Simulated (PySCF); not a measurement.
Isomers of C3H2ClF. Level of theory: PBE0-D3(BJ)/def2-SVP geometry optimisation, gas phase in PySCF 2.14.0. Energies are electronic, without zero-point or thermal terms, for one conformer each. No frequencies were run at this level. Point groups hold within 0.08 Å.

Problem. Order them by energy at this level, lowest first, and give relative energies in kcal/mol.
A. `FC1(Cl)C=C1`
B. `C#C[C@H](F)Cl`
C. `F[C@H]1C(Cl)=C1`
D. `FC1=C[C@H]1Cl`
E. `C=C=C(F)Cl` (1-chloro-1-fluoroallene)
F. `FC1=C(Cl)C1`

Solution. E (0.0), A (4.8), B (5.0), C (6.1), D (10.6), F (16.4).

As drawn, the lowest has cumulated double bonds, which the highest lacks; the highest has a three-membered ring, which the lowest lacks. Neighbours under 2.5 kcal/mol apart (FC1(Cl)C=C1 and C#C[C@H](F)Cl; C#C[C@H](F)Cl and F[C@@H]1C=C1Cl) can change places with a better method, another conformer or zero-point energy.

| SMILES | E (Eh) | E rel (kcal/mol) | dipole (D) | point group | A, B, C (MHz) |
| --- | --- | --- | --- | --- | --- |
| C=C=C(F)Cl | -674.79148 | 0.0 | 1.80 | Cs | 6745, 2831, 2022 |
| FC1(Cl)C=C1 | -674.78387 | 4.8 | 2.86 | Cs | 6812, 3691, 2806 |
| C#C[C@H](F)Cl | -674.78354 | 5.0 | 2.00 | C1 | 6304, 3034, 2148 |
| F[C@@H]1C=C1Cl | -674.78183 | 6.1 | 1.83 | C1 | 10490, 2365, 2040 |
| FC1=C[C@H]1Cl | -674.77455 | 10.6 | 2.20 | C1 | 9617, 2441, 2090 |
| FC1=C(Cl)C1 | -674.76530 | 16.4 | 0.65 | Cs | 9938, 2297, 1890 |

Problem. How do the relative energies change in single points at PBE0/pcSseg-1 (no added dispersion term) on the same geometries?

Solution. 
```csv
SMILES,PBE0-D3(BJ)/def2-SVP (kcal/mol),PBE0/pcSseg-1 (kcal/mol),shift
C=C=C(F)Cl,0.0,0.0,0.0
FC1(Cl)C=C1,4.8,4.9,+0.1
C#C[C@H](F)Cl,5.0,3.1,-1.9
F[C@@H]1C=C1Cl,6.1,6.5,+0.4
FC1=C[C@H]1Cl,10.6,11.2,+0.6
FC1=C(Cl)C1,16.4,18.6,+2.2
```

Each column counts from its own lowest isomer. The lowest isomer stays, but the order above it changes; the largest shift is 2.2 kcal/mol.

Problem. As an exercise, what shares would exp(−E/RT) give at 1000 K from these electronic energies alone (no entropy, no degeneracies)?

Solution. RT = 1.987 kcal/mol: C=C=C(F)Cl 81.7 %, FC1(Cl)C=C1 7.4 %, C#C[C@H](F)Cl 6.7 %, F[C@@H]1C=C1Cl 3.9 %, FC1=C[C@H]1Cl 0.4 %, FC1=C(Cl)C1 under 0.1 %.

Wall time of the runs with 7 atoms in the input: PBE0/pcSseg-1 NMR shielding (5 runs), 4.4 to 8.7 s each; PBE0-D3(BJ)/def2-SVP geometry optimisation (6 runs), 11 to 22 s each. They ran on one thread (processor not recorded). This isn't a like-for-like benchmark.
